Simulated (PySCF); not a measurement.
**CH7NSi: core binding energies at several levels of theory**

Aim: compute the core binding energies of CH7NSi (`CN[SiH3]`) at several levels, and see how far they spread and what each costs.

Computed with PySCF 2.14.0, with density-fitted response routines of our own, on a single molecule in the gas phase. Atoms are numbered from 0 throughout.

### 1 The starting structure

10 atoms, charge 0, multiplicity 1; geometry from: GFN2-xTB. The atoms were then displaced at random by about 0.01 Å, so the start is not that level's minimum.

Bonds of the start (Å): C0–N1 1.43, N1–Si2 1.70, C0–H3 1.07, C0–H4 1.13, C0–H5 1.09, N1–H6 1.01, Si2–H7 1.46, Si2–H8 1.50, Si2–H9 1.47.

### 2 Relaxing the molecule at PBE0-D3(BJ)/def2-SVP

Job settings and geometry (Å):

```
{"job": {"xc": "PBE0", "basis": "def2-SVP", "d3": "d3bj", "grid": 1, "shake": 0.01, "kind": "geom"}, "charge": 0, "multiplicity": 1}
C     -1.357660    -0.141920    -0.041100
N     -0.144560     0.614410    -0.112460
Si     1.385160    -0.130050    -0.016040
H     -1.216540    -1.064740    -0.562220
H     -2.176920     0.435650    -0.552770
H     -1.697990    -0.320620     0.981420
H     -0.230330     1.542610     0.278470
H      1.447680    -1.127340    -1.075500
H      1.701960    -0.799470     1.286280
H      2.339640     0.970550    -0.207140
```

On the command line:

```sh
> OMP_NUM_THREADS=1 python probes_run.py task.json out
```

The driver reads the jobs from task.json and runs them one after another.

Log:

```text
step   0  E = -386.16085903  max force = 0.034256
step   1  E = -386.16453335  max force = 0.005453
step   2  E = -386.16464525  max force = 0.000860
step   3  E = -386.16465645  max force = 0.000658
step   4  E = -386.16466122  max force = 0.000551
step   5  E = -386.16466578  max force = 0.000393
optimisation converged
```

Wall time 10 s (1 thread of Arm Neoverse V2, shared host); peak memory 0.34 GiB.

The steps of the relaxation:

| step | energy from step 0 (eV) | largest force component (eV/Å) |
| --- | --- | --- |
| 0 | 0.0000 | 1.7615 |
| 1 | -0.1000 | 0.2804 |
| 2 | -0.1030 | 0.0442 |
| 3 | -0.1033 | 0.0338 |
| 4 | -0.1035 | 0.0283 |
| 5 | -0.1036 | 0.0202 |

Close pairs (by a distance rule), those that changed most:

| bond | before (Å) | after (Å) | change (Å) |
| --- | --- | --- | --- |
| Si2–H7 | 1.456 | 1.496 | +0.040 |
| C0–H3 | 1.069 | 1.102 | +0.033 |
| N1–Si2 | 1.704 | 1.730 | +0.026 |
| Si2–H9 | 1.469 | 1.494 | +0.025 |
| C0–H4 | 1.125 | 1.103 | -0.022 |
| C0–H5 | 1.092 | 1.108 | +0.016 |
| C0–N1 | 1.431 | 1.443 | +0.011 |
| Si2–H8 | 1.498 | 1.504 | +0.006 |

The final coordinates are the input of the step that follows.

| at the end point | value |
| --- | --- |
| point group (found at 0.08 Å tolerance) | C1 |
| rotational constants (GHz, main isotopes) | 29.989, 5.145, 4.774 |
| dipole moment (D) | 1.25 |

### 3 X-ray photoelectron lines: SCAN, X2C

Job settings and geometry (Å):

```
{"job": {"kind": "xps"}, "charge": 0, "multiplicity": 1}
C     -1.333892    -0.108755     0.043676
N     -0.102541     0.642302     0.016793
Si     1.471681    -0.072336     0.091603
H     -1.198465    -1.067068    -0.483209
H     -2.141710     0.428317    -0.481302
H     -1.700215    -0.348285     1.061742
H     -0.193107     1.594445     0.352816
H      1.585034    -1.103225    -0.986534
H      1.818759    -0.762409     1.382451
H      2.461782     1.027049    -0.115400
```

Level: delta-SCF UKS SCAN, pcX-2 on the ionised atom, pcseg-1 elsewhere, spin-free X2C.

Log:

```text
ground state, core basis on atom 0 (C), 112 functions
  cycle   1  E = -387.04663938  |g| = 4.34e-01
  cycle   2  E = -386.97059103  |g| = 7.00e-01
  cycle   3  E = -387.08930552  |g| = 6.84e-02
  cycle   4  E = -387.09043389  |g| = 2.62e-02
  cycle   5  E = -387.09057415  |g| = 7.97e-03
  cycle   6  E = -387.09059039  |g| = 7.55e-04
  cycle   7  E = -387.09059060  |g| = 2.86e-04
  E(ground) = -387.12652868 Eh
hole in C 1s of atom 0
  cycle   1  E = -375.82059965  |g| = 1.50e+00
  cycle   2  E = -375.11957477  |g| = 1.83e+00
  cycle   3  E = -376.33123971  |g| = 3.13e-01
  cycle   4  E = -376.36979199  |g| = 6.27e-02
  cycle   5  E = -376.37125505  |g| = 2.69e-02
  cycle   6  E = -376.37150882  |g| = 1.37e-02
  cycle   7  E = -376.37160049  |g| = 4.60e-03
  cycle   8  E = -376.37161915  |g| = 1.62e-03
  cycle   9  E = -376.37162318  |g| = 4.60e-04
  E(ion) = -376.40618191 Eh   <S^2> = 0.7709   hole on atom = 1.000   binding energy = 291.715 eV
ground state, core basis on atom 1 (N), 112 functions
  cycle   1  E = -387.10562192  |g| = 7.48e-02
  cycle   2  E = -387.10555330  |g| = 2.93e-02
  cycle   3  E = -387.10551126  |g| = 3.28e-02
  cycle   4  E = -387.10572767  |g| = 4.43e-03
  cycle   5  E = -387.10573187  |g| = 6.19e-04
  cycle   6  E = -387.10573292  |g| = 6.84e-05
  E(ground) = -387.14004732 Eh
hole in N 1s of atom 1
  cycle   1  E = -371.53563079  |g| = 1.86e+00
  cycle   2  E = -370.89974965  |g| = 2.08e+00
  cycle   3  E = -372.19510221  |g| = 3.70e-01
  cycle   4  E = -372.23918251  |g| = 6.35e-02
  cycle   5  E = -372.24070751  |g| = 1.89e-02
  cycle   6  E = -372.24087019  |g| = 6.75e-03
  cycle   7  E = -372.24089394  |g| = 1.75e-03
  cycle   8  E = -372.24089639  |g| = 6.91e-04
  cycle   9  E = -372.24089668  |g| = 1.52e-04
  E(ion) = -372.27398648 Eh   <S^2> = 0.7652   hole on atom = 1.000   binding energy = 404.526 eV
ground state, core basis on atom 2 (Si), 123 functions
  cycle   1  E = -387.18807901  |g| = 2.88e-01
  cycle   2  E = -387.18815785  |g| = 4.14e-02
  cycle   3  E = -387.18814314  |g| = 3.22e-02
  cycle   4  E = -387.18829140  |g| = 1.03e-02
  cycle   5  E = -387.18831470  |g| = 1.26e-03
  cycle   6  E = -387.18831406  |g| = 1.89e-04
  E(ground) = -387.18310616 Eh
hole in Si 1s of atom 2
  cycle   1  E = -318.26563118  |g| = 4.35e+00
  cycle   2  E = -318.50212450  |g| = 2.07e+00
  cycle   3  E = -319.05570636  |g| = 6.93e-01
  cycle   4  E = -319.24763675  |g| = 3.67e-01
  cycle   5  E = -319.30622025  |g| = 1.23e-01
  cycle   6  E = -319.31374159  |g| = 2.39e-02
  cycle   7  E = -319.31394886  |g| = 1.01e-02
  cycle   8  E = -319.31399646  |g| = 3.17e-03
  cycle   9  E = -319.31400189  |g| = 5.12e-04
  cycle  10  E = -319.31400277  |g| = 1.07e-04
  E(ion) = -319.31656305 Eh   <S^2> = 0.7522   hole on atom = 1.000   binding energy = 1846.743 eV
hole in Si 2p of atom 2
  cycle   1  E = -382.92563535  |g| = 1.23e+00
  cycle   2  E = -382.88231811  |g| = 1.02e+00
  cycle   3  E = -383.20237801  |g| = 2.69e-01
  cycle   4  E = -383.23206177  |g| = 1.35e-01
  cycle   5  E = -383.24006692  |g| = 3.57e-02
  cycle   6  E = -383.24071892  |g| = 7.60e-03
  cycle   7  E = -383.24074023  |g| = 3.25e-03
  cycle   8  E = -383.24074588  |g| = 6.02e-04
  cycle   9  E = -383.24074567  |g| = 1.36e-04
  E(ion) = -383.24682791 Eh   <S^2> = 0.7518   hole on atom = 1.003   binding energy = 107.112 eV
  2p3/2 = 106.886 eV   2p1/2 = 107.510 eV
```

It took 13 s on 1 thread of Arm Neoverse V2, shared host; peak memory 0.38 GiB.

The holes in one table. −ε is the ground-state orbital energy:

| hole | stands for | environment | ΔSCF (eV; 2p as the shell's mean) | −ε (eV) | ⟨S²⟩ |
| --- | --- | --- | --- | --- | --- |
| C1s on C0 | C0 | methyl carbon bonded to N | 291.72 | 274.3 | 0.771 |
| N1s on N1 | N1 | nitrogen bonded to C, Si, H | 404.53 | 385.5 | 0.765 |
| Si1s on Si2 | Si2 | silicon bonded to N, 3 H | 1846.74 | 1793.3 | 0.752 |
| Si2p on Si2 | Si2 | silicon bonded to N, 3 H | 107.09 | 96.1 | 0.752 |

With the spin-orbit splitting: Si2 2p3/2 106.89, 2p1/2 107.51 eV. The table gives each 2p level as the mean over the whole 2p shell (two parts 2p3/2, one part 2p1/2), which differs a little from the single hole in the log.

### 4 Core-electron binding energies: B3LYP, X2C

The job, as its differences from that of step 3:

```diff
@@ -1,2 +1,2 @@
-{"job": {"kind": "xps"}, "charge": 0, "multiplicity": 1}
+{"job": {"kind": "xps", "xc": "B3LYP"}, "charge": 0, "multiplicity": 1}
 C     -1.333892    -0.108755     0.043676
```

Level: delta-SCF UKS B3LYP, pcX-2 on the ionised atom, pcseg-1 elsewhere, spin-free X2C.

Log:

```text
ground state, core basis on atom 0 (C), 112 functions
  cycle   1  E = -387.14364503  |g| = 3.67e-01
  cycle   2  E = -387.10644760  |g| = 5.45e-01
  cycle   3  E = -387.17425257  |g| = 4.95e-02
  cycle   4  E = -387.17473799  |g| = 2.00e-02
  cycle   5  E = -387.17482469  |g| = 4.31e-03
  cycle   6  E = -387.17482931  |g| = 3.40e-04
  E(ground) = -387.17474104 Eh
hole in C 1s of atom 0
  cycle   1  E = -375.90761081  |g| = 1.51e+00
  cycle   2  E = -375.41787796  |g| = 1.72e+00
  cycle   3  E = -376.42455212  |g| = 2.58e-01
  cycle   4  E = -376.45022949  |g| = 5.34e-02
  cycle   5  E = -376.45113534  |g| = 2.97e-02
  cycle   6  E = -376.45152330  |g| = 4.19e-03
  cycle   7  E = -376.45153606  |g| = 1.27e-03
  cycle   8  E = -376.45153652  |g| = 4.36e-04
  E(ion) = -376.45146657 Eh   <S^2> = 0.7601   hole on atom = 1.000   binding energy = 291.795 eV
ground state, core basis on atom 1 (N), 112 functions
  cycle   1  E = -387.18834579  |g| = 5.30e-02
  cycle   2  E = -387.18829362  |g| = 2.37e-02
  cycle   3  E = -387.18828359  |g| = 2.48e-02
  cycle   4  E = -387.18840654  |g| = 1.31e-03
  cycle   5  E = -387.18840653  |g| = 2.29e-04
  E(ground) = -387.18829054 Eh
hole in N 1s of atom 1
  cycle   1  E = -371.62872293  |g| = 1.87e+00
  cycle   2  E = -371.11020862  |g| = 2.02e+00
  cycle   3  E = -372.29629852  |g| = 2.95e-01
  cycle   4  E = -372.32462360  |g| = 5.04e-02
  cycle   5  E = -372.32551866  |g| = 1.37e-02
  cycle   6  E = -372.32561094  |g| = 3.16e-03
  cycle   7  E = -372.32561670  |g| = 7.93e-04
  cycle   8  E = -372.32561735  |g| = 2.80e-04
  E(ion) = -372.32557233 Eh   <S^2> = 0.7585   hole on atom = 1.000   binding energy = 404.435 eV
ground state, core basis on atom 2 (Si), 123 functions
  cycle   1  E = -387.24502823  |g| = 1.66e-01
  cycle   2  E = -387.24513160  |g| = 4.17e-02
  cycle   3  E = -387.24518529  |g| = 2.70e-02
  cycle   4  E = -387.24529389  |g| = 9.64e-03
  cycle   5  E = -387.24531291  |g| = 7.56e-04
  cycle   6  E = -387.24531391  |g| = 1.41e-04
  E(ground) = -387.24543397 Eh
hole in Si 1s of atom 2
  cycle   1  E = -318.35931454  |g| = 4.39e+00
  cycle   2  E = -318.75984862  |g| = 1.97e+00
  cycle   3  E = -319.27101788  |g| = 5.70e-01
  cycle   4  E = -319.38266204  |g| = 3.04e-01
  cycle   5  E = -319.42270070  |g| = 8.79e-02
  cycle   6  E = -319.42647243  |g| = 9.59e-03
  cycle   7  E = -319.42650697  |g| = 4.43e-03
  cycle   8  E = -319.42651690  |g| = 5.85e-04
  cycle   9  E = -319.42651670  |g| = 1.56e-04
  E(ion) = -319.42658429 Eh   <S^2> = 0.7517   hole on atom = 1.000   binding energy = 1845.445 eV
hole in Si 2p of atom 2
  cycle   1  E = -382.99002198  |g| = 1.22e+00
  cycle   2  E = -383.03460471  |g| = 9.45e-01
  cycle   3  E = -383.29042521  |g| = 1.96e-01
  cycle   4  E = -383.30442771  |g| = 1.08e-01
  cycle   5  E = -383.30941344  |g| = 2.46e-02
  cycle   6  E = -383.30971664  |g| = 4.05e-03
  cycle   7  E = -383.30972435  |g| = 9.55e-04
  cycle   8  E = -383.30972484  |g| = 2.93e-04
  E(ion) = -383.30981186 Eh   <S^2> = 0.7521   hole on atom = 1.002   binding energy = 107.094 eV
  2p3/2 = 106.901 eV   2p1/2 = 107.520 eV
```

It took 13 s on 1 thread of Arm Neoverse V2, shared host; peak memory 0.44 GiB.

The holes in one table. −ε is the ground-state orbital energy:

| hole | stands for | environment | ΔSCF (eV; 2p as the shell's mean) | −ε (eV) | ⟨S²⟩ |
| --- | --- | --- | --- | --- | --- |
| C1s on C0 | C0 | methyl carbon bonded to N | 291.80 | 277.7 | 0.760 |
| N1s on N1 | N1 | nitrogen bonded to C, Si, H | 404.44 | 389.3 | 0.759 |
| Si1s on Si2 | Si2 | silicon bonded to N, 3 H | 1845.44 | 1802.8 | 0.752 |
| Si2p on Si2 | Si2 | silicon bonded to N, 3 H | 107.11 | 98.7 | 0.752 |

With the spin-orbit splitting: Si2 2p3/2 106.90, 2p1/2 107.52 eV. The table gives each 2p level as the mean over the whole 2p shell (two parts 2p3/2, one part 2p1/2), which differs a little from the single hole in the log.

### 5 Core holes by ΔSCF: PBE0, X2C

The job, as its differences from that of step 4:

```diff
@@ -1,2 +1,2 @@
-{"job": {"kind": "xps", "xc": "B3LYP"}, "charge": 0, "multiplicity": 1}
+{"job": {"kind": "xps", "xc": "PBE0"}, "charge": 0, "multiplicity": 1}
 C     -1.333892    -0.108755     0.043676
```

Method: delta-SCF UKS PBE0, pcX-2 on the ionised atom, pcseg-1 elsewhere, spin-free X2C.

Log:

```text
ground state, core basis on atom 0 (C), 112 functions
  cycle   1  E = -386.87938289  |g| = 3.10e-01
  cycle   2  E = -386.86216698  |g| = 4.16e-01
  cycle   3  E = -386.90144467  |g| = 3.94e-02
  cycle   4  E = -386.90175104  |g| = 1.48e-02
  cycle   5  E = -386.90179853  |g| = 3.33e-03
  cycle   6  E = -386.90180112  |g| = 3.13e-04
  E(ground) = -386.90176113 Eh
hole in C 1s of atom 0
  cycle   1  E = -375.65725288  |g| = 1.51e+00
  cycle   2  E = -375.31288514  |g| = 1.59e+00
  cycle   3  E = -376.17531930  |g| = 2.47e-01
  cycle   4  E = -376.19887970  |g| = 5.17e-02
  cycle   5  E = -376.19978809  |g| = 2.62e-02
  cycle   6  E = -376.20009525  |g| = 3.81e-03
  cycle   7  E = -376.20010691  |g| = 1.38e-03
  cycle   8  E = -376.20010975  |g| = 4.27e-04
  E(ion) = -376.20007803 Eh   <S^2> = 0.7633   hole on atom = 1.000   binding energy = 291.208 eV
ground state, core basis on atom 1 (N), 112 functions
  cycle   1  E = -386.91589719  |g| = 7.30e-02
  cycle   2  E = -386.91586863  |g| = 2.21e-02
  cycle   3  E = -386.91583657  |g| = 2.55e-02
  cycle   4  E = -386.91596765  |g| = 1.78e-03
  cycle   5  E = -386.91596762  |g| = 2.39e-04
  E(ground) = -386.91592248 Eh
hole in N 1s of atom 1
  cycle   1  E = -371.37034372  |g| = 1.87e+00
  cycle   2  E = -370.98165506  |g| = 1.91e+00
  cycle   3  E = -372.04250458  |g| = 2.79e-01
  cycle   4  E = -372.06834533  |g| = 4.55e-02
  cycle   5  E = -372.06909005  |g| = 1.16e-02
  cycle   6  E = -372.06915602  |g| = 2.99e-03
  cycle   7  E = -372.06916262  |g| = 8.87e-04
  cycle   8  E = -372.06916352  |g| = 2.81e-04
  E(ion) = -372.06917252 Eh   <S^2> = 0.7606   hole on atom = 1.000   binding energy = 404.001 eV
ground state, core basis on atom 2 (Si), 123 functions
  cycle   1  E = -386.97146492  |g| = 2.10e-01
  cycle   2  E = -386.97149269  |g| = 3.70e-02
  cycle   3  E = -386.97142012  |g| = 3.68e-02
  cycle   4  E = -386.97168180  |g| = 7.18e-03
  cycle   5  E = -386.97169256  |g| = 4.70e-04
  E(ground) = -386.97179726 Eh
hole in Si 1s of atom 2
  cycle   1  E = -318.11783618  |g| = 4.38e+00
  cycle   2  E = -318.62632336  |g| = 1.84e+00
  cycle   3  E = -319.07167151  |g| = 4.92e-01
  cycle   4  E = -319.15575314  |g| = 2.50e-01
  cycle   5  E = -319.18318299  |g| = 6.81e-02
  cycle   6  E = -319.18542732  |g| = 7.31e-03
  cycle   7  E = -319.18544853  |g| = 3.12e-03
  cycle   8  E = -319.18545369  |g| = 4.77e-04
  E(ion) = -319.18551845 Eh   <S^2> = 0.7518   hole on atom = 1.000   binding energy = 1844.559 eV
hole in Si 2p of atom 2
  cycle   1  E = -382.73029343  |g| = 1.22e+00
  cycle   2  E = -382.82045628  |g| = 8.69e-01
  cycle   3  E = -383.03500688  |g| = 1.71e-01
  cycle   4  E = -383.04580044  |g| = 9.11e-02
  cycle   5  E = -383.04935063  |g| = 2.09e-02
  cycle   6  E = -383.04956674  |g| = 3.25e-03
  cycle   7  E = -383.04957234  |g| = 9.20e-04
  cycle   8  E = -383.04957353  |g| = 3.04e-04
  E(ion) = -383.04965309 Eh   <S^2> = 0.7526   hole on atom = 1.002   binding energy = 106.727 eV
  2p3/2 = 106.535 eV   2p1/2 = 107.152 eV
```

It took 12 s on 1 thread of Arm Neoverse V2, shared host; peak memory 0.44 GiB.

Binding energies by hole, beside the orbital energy of the ground state; the difference holds orbital relaxation and, for a density functional, its self-interaction error:

| hole | stands for | environment | ΔSCF (eV; 2p as the shell's mean) | −ε (eV) | ⟨S²⟩ |
| --- | --- | --- | --- | --- | --- |
| C1s on C0 | C0 | methyl carbon bonded to N | 291.21 | 279.0 | 0.763 |
| N1s on N1 | N1 | nitrogen bonded to C, Si, H | 404.00 | 391.1 | 0.761 |
| Si1s on Si2 | Si2 | silicon bonded to N, 3 H | 1844.56 | 1806.6 | 0.752 |
| Si2p on Si2 | Si2 | silicon bonded to N, 3 H | 106.74 | 99.4 | 0.753 |

With the spin-orbit splitting: Si2 2p3/2 106.54, 2p1/2 107.15 eV. The table gives each 2p level as the mean over the whole 2p shell (two parts 2p3/2, one part 2p1/2), which differs a little from the single hole in the log.

### 6 Core-electron binding energies: PBE, X2C

The job, as its differences from that of step 5:

```diff
@@ -1,2 +1,2 @@
-{"job": {"kind": "xps", "xc": "PBE0"}, "charge": 0, "multiplicity": 1}
+{"job": {"kind": "xps", "xc": "PBE"}, "charge": 0, "multiplicity": 1}
 C     -1.333892    -0.108755     0.043676
```

Level: delta-SCF UKS PBE, pcX-2 on the ionised atom, pcseg-1 elsewhere, spin-free X2C.

Log:

```text
ground state, core basis on atom 0 (C), 112 functions
  cycle   1  E = -386.81265759  |g| = 4.37e-01
  cycle   2  E = -386.68894022  |g| = 8.40e-01
  cycle   3  E = -386.85807653  |g| = 9.32e-02
  cycle   4  E = -386.86004132  |g| = 3.88e-02
  cycle   5  E = -386.86036090  |g| = 7.36e-03
  cycle   6  E = -386.86037407  |g| = 7.98e-04
  cycle   7  E = -386.86037411  |g| = 2.11e-04
  E(ground) = -386.86031694 Eh
hole in C 1s of atom 0
  cycle   1  E = -375.62819259  |g| = 1.52e+00
  cycle   2  E = -374.42553946  |g| = 2.15e+00
  cycle   3  E = -376.11304030  |g| = 3.54e-01
  cycle   4  E = -376.15655947  |g| = 1.89e-01
  cycle   5  E = -376.16998557  |g| = 8.23e-02
  cycle   6  E = -376.17279174  |g| = 9.39e-03
  cycle   7  E = -376.17284754  |g| = 1.89e-03
  cycle   8  E = -376.17284985  |g| = 4.14e-04
  E(ion) = -376.17281202 Eh   <S^2> = 0.7608   hole on atom = 1.000   binding energy = 290.822 eV
ground state, core basis on atom 1 (N), 112 functions
  cycle   1  E = -386.87388438  |g| = 9.08e-02
  cycle   2  E = -386.87370131  |g| = 3.56e-02
  cycle   3  E = -386.87334915  |g| = 5.46e-02
  cycle   4  E = -386.87396156  |g| = 3.09e-03
  cycle   5  E = -386.87396335  |g| = 6.27e-04
  cycle   6  E = -386.87396408  |g| = 1.13e-04
  E(ground) = -386.87388776 Eh
hole in N 1s of atom 1
  cycle   1  E = -371.33805359  |g| = 1.89e+00
  cycle   2  E = -370.36090881  |g| = 2.32e+00
  cycle   3  E = -371.98169139  |g| = 3.92e-01
  cycle   4  E = -372.03385134  |g| = 9.62e-02
  cycle   5  E = -372.03769643  |g| = 1.77e-02
  cycle   6  E = -372.03784645  |g| = 5.92e-03
  cycle   7  E = -372.03786242  |g| = 1.46e-03
  cycle   8  E = -372.03786323  |g| = 2.66e-04
  E(ion) = -372.03786468 Eh   <S^2> = 0.7585   hole on atom = 1.000   binding energy = 403.709 eV
ground state, core basis on atom 2 (Si), 123 functions
  cycle   1  E = -386.93023427  |g| = 2.68e-01
  cycle   2  E = -386.93018185  |g| = 5.24e-02
  cycle   3  E = -386.92986851  |g| = 5.78e-02
  cycle   4  E = -386.93045727  |g| = 1.88e-02
  cycle   5  E = -386.93053561  |g| = 1.88e-03
  cycle   6  E = -386.93053745  |g| = 3.77e-04
  E(ground) = -386.93068501 Eh
hole in Si 1s of atom 2
  cycle   1  E = -318.10989970  |g| = 4.41e+00
  cycle   2  E = -318.05710407  |g| = 2.33e+00
  cycle   3  E = -318.75695331  |g| = 8.86e-01
  cycle   4  E = -319.05567614  |g| = 5.21e-01
  cycle   5  E = -319.16445012  |g| = 2.08e-01
  cycle   6  E = -319.18647682  |g| = 2.90e-02
  cycle   7  E = -319.18674296  |g| = 1.54e-02
  cycle   8  E = -319.18686356  |g| = 2.03e-03
  cycle   9  E = -319.18686584  |g| = 4.57e-04
  E(ion) = -319.18695550 Eh   <S^2> = 0.7514   hole on atom = 1.000   binding energy = 1843.401 eV
hole in Si 2p of atom 2
  cycle   1  E = -382.69732969  |g| = 1.23e+00
  cycle   2  E = -382.51903404  |g| = 1.19e+00
  cycle   3  E = -382.95701923  |g| = 3.41e-01
  cycle   4  E = -383.00365539  |g| = 1.83e-01
  cycle   5  E = -383.01772585  |g| = 4.99e-02
  cycle   6  E = -383.01900083  |g| = 1.12e-02
  cycle   7  E = -383.01906017  |g| = 2.18e-03
  cycle   8  E = -383.01906260  |g| = 6.06e-04
  cycle   9  E = -383.01906316  |g| = 8.79e-05
  E(ion) = -383.01916921 Eh   <S^2> = 0.7517   hole on atom = 1.002   binding energy = 106.438 eV
  2p3/2 = 106.213 eV   2p1/2 = 106.837 eV
```

Wall time 7.8 s (1 thread of Arm Neoverse V2, shared host); peak memory 0.44 GiB.

Binding energies by hole, beside the orbital energy of the ground state; the difference holds orbital relaxation and, for a density functional, its self-interaction error:

| hole | stands for | environment | ΔSCF (eV; 2p as the shell's mean) | −ε (eV) | ⟨S²⟩ |
| --- | --- | --- | --- | --- | --- |
| C1s on C0 | C0 | methyl carbon bonded to N | 290.82 | 269.8 | 0.761 |
| N1s on N1 | N1 | nitrogen bonded to C, Si, H | 403.71 | 380.3 | 0.759 |
| Si1s on Si2 | Si2 | silicon bonded to N, 3 H | 1843.40 | 1783.4 | 0.751 |
| Si2p on Si2 | Si2 | silicon bonded to N, 3 H | 106.42 | 93.9 | 0.752 |

With the spin-orbit splitting: Si2 2p3/2 106.21, 2p1/2 106.84 eV. The table gives each 2p level as the mean over the whole 2p shell (two parts 2p3/2, one part 2p1/2), which differs a little from the single hole in the log.

[end of part 1 of 2]
